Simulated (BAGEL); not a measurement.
# HF/def2-SVP (density fitting with cc-pvqz-jkfit) run of C3H8O2 (1,3-propanediol)

Aim: the energy change on altering one bond length of C3H8O2 (1,3-propanediol) at HF/def2-SVP (density fitting with cc-pvqz-jkfit), from 2 runs. 

Program for the calculation: BAGEL 1.2.2.

2 further runs of the same task are left out: 2 that didn't finish. Runs told in other sessions of the task aren't counted.

### 1 The system as given

The species is C3H8O2 (13 atoms), meant as a singlet with charge 0. SMILES: `OCCCO`. The shape is that of a PBE0-D4/def2-TZVP optimisation. This is one conformer, not always the lowest.

Bond lengths: O1–C2 1.414 Å, C2–C3 1.517 Å, C3–C4 1.517 Å, C4–O5 1.413 Å, O1–H6 0.961 Å, C2–H7 1.098 Å, C2–H8 1.094 Å, C3–H9 1.095 Å, C3–H10 1.099 Å, C4–H11 1.097 Å, C4–H12 1.094 Å, O5–H13 0.960 Å. Some angles: O1–C2–C3 113.3°, C2–C3–C4 113.0°, C3–C4–O5 112.8°, O1–C2–H7 110.9°, O1–C2–H8 105.5°, C3–C2–H7 109.9°, C3–C2–H8 110.0°, C2–O1–H6 108.2°, C2–C3–H9 109.3°, C2–C3–H10 109.2°.

### 2 A single-point energy at HF/def2-SVP (density fitting with cc-pvqz-jkfit)

The input, hf.json:

```json
{ "bagel" : [

{
  "title" : "molecule",
  "basis" : "svp",
  "df_basis" : "cc-pvqz-jkfit",
  "angstrom" : true,
  "geometry" : [
    { "atom" : "O", "xyz" : [   -1.700630,   -0.003470,    1.174870 ] },
    { "atom" : "C", "xyz" : [   -0.319630,   -0.261510,    1.337730 ] },
    { "atom" : "C", "xyz" : [    0.526130,    0.253050,    0.188020 ] },
    { "atom" : "C", "xyz" : [    0.198030,   -0.412790,   -1.135130 ] },
    { "atom" : "O", "xyz" : [    1.011020,    0.045840,   -2.196220 ] },
    { "atom" : "H", "xyz" : [   -1.833810,    0.947480,    1.200030 ] },
    { "atom" : "H", "xyz" : [    0.046680,    0.152680,    2.286240 ] },
    { "atom" : "H", "xyz" : [   -0.231950,   -1.349500,    1.408190 ] },
    { "atom" : "H", "xyz" : [    1.584880,    0.091560,    0.416950 ] },
    { "atom" : "H", "xyz" : [    0.389740,    1.340160,    0.097900 ] },
    { "atom" : "H", "xyz" : [   -0.866850,   -0.287680,   -1.364810 ] },
    { "atom" : "H", "xyz" : [    0.386640,   -1.487450,   -1.061070 ] },
    { "atom" : "H", "xyz" : [    0.809710,    0.971640,   -2.352680 ] }
  ]
},
{
  "title" : "hf"
},
{
  "title" : "print",
  "file" : "orbitals.molden",
  "orbitals" : true
}

]}
```

Command:

```sh
$ BAGEL_NUM_THREADS=1 BAGEL hf.json > hf.out
```

What it wrote:

```text
* using 1 threads per process

  ===============================================================
  ===============================================================

  *** Geometry ***

  { "atom" : "O", "xyz" : [     -3.213725,     -0.006557,      2.220183 ] },
  { "atom" : "C", "xyz" : [     -0.604013,     -0.494182,      2.527943 ] },
  { "atom" : "C", "xyz" : [      0.994242,      0.478195,      0.355306 ] },
  { "atom" : "C", "xyz" : [      0.374222,     -0.780060,     -2.145085 ] },
  { "atom" : "O", "xyz" : [      1.910551,      0.086625,     -4.150254 ] },
  { "atom" : "H", "xyz" : [     -3.465399,      1.790478,      2.267728 ] },
  { "atom" : "H", "xyz" : [      0.088212,      0.288523,      4.320367 ] },
  { "atom" : "H", "xyz" : [     -0.438322,     -2.550185,      2.661093 ] },
  { "atom" : "H", "xyz" : [      2.994989,      0.173023,      0.787921 ] },
  { "atom" : "H", "xyz" : [      0.736502,      2.532535,      0.185004 ] },
  { "atom" : "H", "xyz" : [     -1.638109,     -0.543636,     -2.579117 ] },
  { "atom" : "H", "xyz" : [      0.730644,     -2.810873,     -2.005132 ] },
  { "atom" : "H", "xyz" : [      1.530130,      1.836133,     -4.445921 ] },

  Number of auxiliary basis functions:      938

  Since a DF basis is specified, we compute 2- and 3-index integrals:
    o Being stored without compression. Storage requirement is 0.091 GB

  Number of basis functions:      110
  Number of electrons      :       42

    * METHOD: MOLECULE                             1.26

  *** RHF ***

  === Nuclear Repulsion ===
   188.3680700715

      * DIIS with orbital gradients will be used.

  === RHF iteration (svp) ===
      0       -267.51672544          0.01607921           0.31
      1       -267.70477709          0.00882045           0.31
      2       -267.76298313          0.00152933           0.30
      3       -267.76522394          0.00044349           0.30
      4       -267.76537493          0.00007725           0.30
      5       -267.76538205          0.00001601           0.30
      6       -267.76538251          0.00000378           0.30
      7       -267.76538253          0.00000089           0.30
      8       -267.76538253          0.00000030           0.30
      9       -267.76538253          0.00000010           0.30
     10       -267.76538253          0.00000003           0.29
     11       -267.76538253          0.00000001           0.29
    * SCF iteration converged.

    * Permanent dipole moment:
           (   -0.032830,    -0.875921,    -0.464548) a.u.

    * METHOD: HF                                   4.13

    * METHOD: PRINT                                0.03

  ===============================================================
```

Run time: 5.7 s. Hardware: 1 thread of Arm Neoverse V1, shared host; peak memory 0.26 GiB.

### 3 The distorted shape, same level

The input, calc.json:

```json
{ "bagel" : [

{
  "title" : "molecule",
  "basis" : "svp",
  "df_basis" : "cc-pvqz-jkfit",
  "angstrom" : "true",
  "geometry" : [
    { "atom" : "O", "xyz" : [   -2.715568,   -0.620958,    2.554557 ] },
    { "atom" : "C", "xyz" : [   -1.334568,   -0.878998,    2.717417 ] },
    { "atom" : "C", "xyz" : [    0.526130,    0.253050,    0.188020 ] },
    { "atom" : "C", "xyz" : [    0.198030,   -0.412790,   -1.135130 ] },
    { "atom" : "O", "xyz" : [    1.011020,    0.045840,   -2.196220 ] },
    { "atom" : "H", "xyz" : [   -2.848748,    0.329992,    2.579717 ] },
    { "atom" : "H", "xyz" : [   -0.968258,   -0.464808,    3.665927 ] },
    { "atom" : "H", "xyz" : [   -1.246888,   -1.966988,    2.787877 ] },
    { "atom" : "H", "xyz" : [    1.584880,    0.091560,    0.416950 ] },
    { "atom" : "H", "xyz" : [    0.389740,    1.340160,    0.097900 ] },
    { "atom" : "H", "xyz" : [   -0.866850,   -0.287680,   -1.364810 ] },
    { "atom" : "H", "xyz" : [    0.386640,   -1.487450,   -1.061070 ] },
    { "atom" : "H", "xyz" : [    0.809710,    0.971640,   -2.352680 ] }
  ]
},
{ "title" : "hf" },
{ "title" : "print", "file" : "orbitals.molden", "orbitals" : "true" }

]}
```

Command:

```sh
$ BAGEL_NUM_THREADS=1 BAGEL calc.json > calc.out
```

What it wrote:

```text
* using 1 threads per process

  ===============================================================
  ===============================================================

  *** Geometry ***

  { "atom" : "O", "xyz" : [     -5.131680,     -1.173441,      4.827413 ] },
  { "atom" : "C", "xyz" : [     -2.521968,     -1.661065,      5.135174 ] },
  { "atom" : "C", "xyz" : [      0.994242,      0.478195,      0.355306 ] },
  { "atom" : "C", "xyz" : [      0.374222,     -0.780060,     -2.145085 ] },
  { "atom" : "O", "xyz" : [      1.910551,      0.086625,     -4.150254 ] },
  { "atom" : "H", "xyz" : [     -5.383354,      0.623595,      4.874959 ] },
  { "atom" : "H", "xyz" : [     -1.829742,     -0.878360,      6.927598 ] },
  { "atom" : "H", "xyz" : [     -2.356277,     -3.717069,      5.268324 ] },
  { "atom" : "H", "xyz" : [      2.994989,      0.173023,      0.787921 ] },
  { "atom" : "H", "xyz" : [      0.736502,      2.532535,      0.185004 ] },
  { "atom" : "H", "xyz" : [     -1.638109,     -0.543636,     -2.579117 ] },
  { "atom" : "H", "xyz" : [      0.730644,     -2.810873,     -2.005132 ] },
  { "atom" : "H", "xyz" : [      1.530130,      1.836133,     -4.445921 ] },

  Number of auxiliary basis functions:      938

  Since a DF basis is specified, we compute 2- and 3-index integrals:
    o Being stored without compression. Storage requirement is 0.091 GB

  Number of basis functions:      110
  Number of electrons      :       42

    * METHOD: MOLECULE                             1.26

  *** RHF ***

  === Nuclear Repulsion ===
   158.0742702558

      * DIIS with orbital gradients will be used.

  === RHF iteration (svp) ===
      0       -267.17632120          0.01794173           0.30
      1       -267.25642102          0.01770248           0.30
      2       -267.50649992          0.00347351           0.29
      3       -267.51832535          0.00203199           0.30
      4       -267.52198827          0.00041384           0.30
      5       -267.52224707          0.00024790           0.30
      6       -267.52231508          0.00010640           0.30
      7       -267.52233067          0.00002805           0.30
      8       -267.52233153          0.00000901           0.30
      9       -267.52233163          0.00000380           0.30
     10       -267.52233165          0.00000078           0.30
     11       -267.52233165          0.00000034           0.30
     12       -267.52233165          0.00000013           0.29
     13       -267.52233165          0.00000006           0.28
     14       -267.52233165          0.00000002           0.27
     15       -267.52233165          0.00000001           0.28
     16       -267.52233165          0.00000001           0.28
    * SCF iteration converged.

    * Permanent dipole moment:
           (    0.393908,    -0.756593,    -0.871844) a.u.

    * METHOD: HF                                   5.54

    * METHOD: PRINT                                0.03

  ===============================================================
```

Wall time 7.2 s (1 thread of Arm Neoverse V1, shared host); peak memory 0.26 GiB.

### 4 Results

Level: HF/def2-SVP (density fitting with cc-pvqz-jkfit).

| quantity | value |
| --- | --- |
| first shape: total energy | -267.76538 Eh |
| first shape: dipole moment | 2.52 D |
| first shape: HOMO energy | -11.61 eV |
| first shape: LUMO energy | 4.50 eV |
| first shape: HOMO–LUMO gap | 16.11 eV |
| distorted shape: total energy | -267.52233 Eh |
| distorted shape: dipole moment | 3.10 D |
| distorted shape: HOMO energy | -7.04 eV |
| distorted shape: LUMO energy | -0.04 eV |
| distorted shape: HOMO–LUMO gap | 7.00 eV |
| energy change with the C2–C3 bond stretched from 1.517 to 3.338 Å | 6.614 eV |

One bond (distorted shape) is far stretched, which a spin-restricted single reference describes badly; a broken-symmetry solution may lie lower. With the C2–C3 bond stretched from 1.517 to 3.338 Å the energy rises by 6.61 eV (153 kcal/mol). The first shape isn't relaxed at this level, so the change isn't measured from a minimum. A restricted reference can't describe the breaking bond well at this length.
